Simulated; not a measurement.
The input, for the program:

```yaml
crystal:
  periodic: [false, false, false]
  atoms:
    - {symbol: Al, position_ang: [-1.699055, 0.000000, 0.000000]}
    - {symbol: H, position_ang: [-2.491979, 1.373384, 0.000000]}
    - {symbol: H, position_ang: [-2.491979, -1.373384, 0.000000]}
    - {symbol: H, position_ang: [-0.113207, 0.000000, 0.000000]}
    - {symbol: N, position_ang: [2.495029, 0.000000, 0.000000]}
    - {symbol: C, position_ang: [1.334945, 0.000000, 0.000000]}
basis:
  gaussian: {orbitals: cc-pVDZ}
magnetization: {spin_polarized: true, initial_magnetization: 1}
hamiltonian: {xc: {name: PBE}}
correlation: {method: rpa, electrons: outside_noble_gas}
```

```sh
$ dft run in.yaml --threads 1 --pin off --events-out ev --progress --plain --max-ram 2560MiB --backend cpu
```

The program prints:

```
581 factors; integrals over basis functions are off by at most 1.0e-3 eV
mean field evaluation 1: about -9156.5010 eV, gradient 3.1e1 eV
mean field evaluation 2: about -9156.4937 eV, gradient 3.1e1 eV
mean field evaluation 4: about -9159.7063 eV, gradient 1.7e1 eV
mean field evaluation 8: about -9161.5044 eV, gradient 2.2e-1 eV
mean field evaluation 16: about -9161.5044 eV, gradient 5.3e-5 eV
mean field evaluation 32: about -9135.8272 eV, gradient 2.0e1 eV
mean field -9161.50438139 eV, -336.6790761255 hartree, gradient 4.7e-6 eV, S^2 0.754612; 0 other end points of the search recorded, 0 dependent functions left out
7 core orbitals not correlated: weight in the atoms' cores, before any rotation towards them, 1.000 or more for the frozen orbitals, at most 0.000 for the correlated occupied ones
reference -9137.73372779 eV, -335.8055207179 hartree; 8, 7 occupied and 46, 47 virtual orbitals, 581 factors
Total energy: -9154.06846915 eV, -336.4058113910 hartree
```

Ran on 1 thread of AMD EPYC 7R13, shared host: 2 s wall, 0.27 GiB peak host memory.
